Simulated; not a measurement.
The input, for the program:

```yaml
crystal:
  periodic: [false, false, false]
  atoms:
    - {symbol: P, position_ang: [0.080212, 0.000000, 0.000000]}
    - {symbol: H, position_ang: [0.284052, 0.000000, -2.662786]}
    - {symbol: H, position_ang: [-1.516504, 1.895542, 0.000000]}
    - {symbol: H, position_ang: [-1.516504, -1.895542, 0.000000]}
    - {symbol: H, position_ang: [0.284052, 0.000000, 2.662786]}
basis:
  gaussian: {orbitals: 6-31G, point_charges: [{charge: 1.00, position_ang: [4.886, 0.097, 0.276]}]}
magnetization: {spin_polarized: false, initial_magnetization: 1}
hamiltonian: {xc: hf}
scf: {lower_state_search: light}
output: {forces: true, orbitals: {seedname: orbitals}}
```

```sh
$ dft run in.yaml --threads 1 --pin off --events-out ev --progress --plain --max-ram 2393MiB
```

The program prints:

```
268 factors; integrals over basis functions are off by at most 1.5e-4 eV
mean field evaluation 1: about -9319.0732 eV, gradient 3.4e0 eV
mean field evaluation 2: about -9319.0719 eV, gradient 3.4e0 eV
mean field evaluation 4: about -9319.1829 eV, gradient 1.2e0 eV
mean field evaluation 8: about -9319.2002 eV, gradient 5.4e-2 eV
mean field evaluation 16: about -9296.8233 eV, gradient 1.8e1 eV
mean field -9320.09915223 eV, -342.5073264545 hartree, gradient 3.5e-5 eV, S^2 0.750000; 0 other end points of the search recorded, 0 dependent functions left out
the calculation of the forces begins
reference -9320.09915223 eV, -342.5073264545 hartree; 10, 9 occupied and 11, 12 virtual orbitals, 268 factors
Total energy: -9320.09915223 eV, -342.5073264545 hartree
Atom 0 at     0.080212     0.000000     0.000000 Å, force    -3.854826    -0.000102     3.068243 eV/Å
Atom 1 at     0.284052     0.000000    -2.662786 Å, force    -0.009314    -0.000138    -0.173044 eV/Å
Atom 2 at    -1.516504     1.895542     0.000000 Å, force     2.068734    -2.632021     0.021096 eV/Å
Atom 3 at    -1.516504    -1.895542     0.000000 Å, force     2.069245     2.632556     0.021278 eV/Å
Atom 4 at     0.284052     0.000000     2.662786 Å, force    -0.229969     0.000636    -2.959752 eV/Å
Dipole moment:    -0.206476    -0.006134    -0.204994 e Å
```

Forces (eV/Å):
```
P   -3.855  0.000  3.068
H   -0.009  0.000 -0.173
H    2.069 -2.632  0.021
H    2.069  2.633  0.021
H   -0.230  0.001 -2.960
```

Ran on 1 thread of Arm Neoverse V1, shared host: 0.18 s wall, 0.06 GiB peak host memory.
